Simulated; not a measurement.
Gas-phase electronic energies from the program, PBE0-D4/def2-TZVP geometries. CCSD(T)/CBS adds triple-zeta CCSD(T) − MP2 to the extrapolated MP2 energy (def2 sets, frozen cores). This one scheme is used for every species. DFT in def2-TZVPP. B3LYP here is the variant with VWN-RPA as its local correlation; programs differ in this. One conformer a species, not always the lowest.

Reaction (hydrogenolysis of a C–F bond): `NC/C=C\F` + H₂ → `C=CCN` + H–F

`NC/C=C\F`:

Cartesian coordinates in Å:
```
N 1.268 0.276 1.203
C 0.775 0.060 -0.152
C -0.655 0.470 -0.240
C -1.642 -0.261 -0.724
F -1.457 -1.493 -1.220
H 2.258 0.072 1.255
H 0.799 -0.349 1.847
H 0.885 -0.969 -0.517
H 1.364 0.698 -0.821
H -0.916 1.450 0.146
H -2.680 0.045 -0.777
```

H₂:

Z-matrix (Å, degrees):
```
H
H 1 0.746
```

`C=CCN`:

Cartesian coordinates in Å:
```
C 0.502 -0.861 -1.572
C -0.064 -0.702 -0.386
C -0.355 0.615 0.255
N 0.263 0.697 1.575
H 0.670 -1.844 -1.995
H 0.820 -0.008 -2.165
H -0.364 -1.582 0.182
H -1.450 0.752 0.280
H 0.051 1.416 -0.368
H 0.006 1.566 2.027
H -0.080 -0.050 2.168
```

H–F:

```xyz
2

F    -0.152    0.370    0.227
H     0.152   -0.370   -0.227
```

```csv
level,ΔE (kJ/mol),difference from CCSD(T)/CBS
PBE-D4,-71.7,21.0
r2SCAN-D4,-71.9,20.8
PBE0-D4,-80.5,12.2
B3LYP-D4,-77.0,15.7
ωB97X-V,-76.0,16.7
ωB97M-V,-78.9,13.8
B2PLYP,-83.4,9.3
PBE,-72.5,20.2
r2SCAN,-72.1,20.6
PBE0,-81.3,11.4
B3LYP,-78.3,14.4
HF/def2-TZVPP,-90.9,1.8
MP2/def2-TZVPP,-93.7,-1.0
SCS-MP2/def2-TZVPP,-90.7,2.0
CCSD/def2-TZVPP,-92.1,0.6
CCSD(T)/def2-TZVPP,-89.1,3.6
HF/def2-QZVPP,-91.2,1.5
MP2/def2-QZVPP,-95.9,-3.2
SCS-MP2/def2-QZVPP,-93.0,-0.3
HF/CBS(def2),-91.3,1.4
MP2/CBS(def2),-97.2,-4.5
CCSD/CBS(def2),-95.6,-2.9
CCSD(T)/CBS,-92.7,0
```

Largest T1 diagnostic among the species: 0.011.

From PBE to PBE0 (25 % exact exchange), in def2-TZVPP and without D4, ΔE moves by −8.8 kJ/mol.

CCSD(T)/CBS has its own doubt, a few kJ/mol and more with outer-core shells, so smaller differences from it don't rank the levels.

Wall-clock times of runs on species here (2 to 11 atoms): B97M-V/def2-TZVPP single point (3 runs), 0.15 to 6 s each on 2 threads; PBE0-D4/def2-TZVPP single point (4 runs), 0.05 to 2.1 s each on 2 to 4 threads; PBE0-D4/def2-TZVP vibrational analysis (3 runs), 0.15 to 86 s each on 2 threads; wB97X-V/def2-TZVPP single point (4 runs), 0.15 to 6 s each on 2 to 4 threads; PBE0-D4/def2-TZVP relaxation (4 runs), 0.15 to 19 s each on 2 to 4 threads; CCSD(T)/def2-TZVPP single point (4 runs), 0.1 s to 2.2 min each on 2 to 4 threads. The processor was Arm Neoverse V2 (where recorded). Some hosts were shared with other jobs. The program was a development build.
